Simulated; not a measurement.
## Surface energy of the (110) face of diamond-structure Si at several levels of theory

No measured value is used here.

```json
[
 {"level (code)": "LDA", "value (J/m²)": "1.94"},
 {"level (code)": "PBE", "value (J/m²)": "1.75"},
 {"level (code)": "PBEsol", "value (J/m²)": "1.86"},
 {"level (code)": "RPBE", "value (J/m²)": "[?]"},
 {"level (code)": "r²SCAN", "value (J/m²)": "1.95"},
 {"level (code)": "HSE06", "value (J/m²)": "[?]"}
]
```

Q: What belongs in the gaps?

A: 
- RPBE, value (J/m²): 1.65
- HSE06, value (J/m²): 2.00

Computed faces are unreconstructed and relaxed with symmetry kept, so the two atoms of the top layer stay at equal height; buckling, which can lower the surface energy, is left out. RPBE: the PAW data were made under another functional than the one run. Values are at the level's own relaxed cell; HSE06 at the r²SCAN cell. The program's density-functional and Hartree–Fock values are scalar-relativistic unless marked +SOC, with PAW data made under PBE.
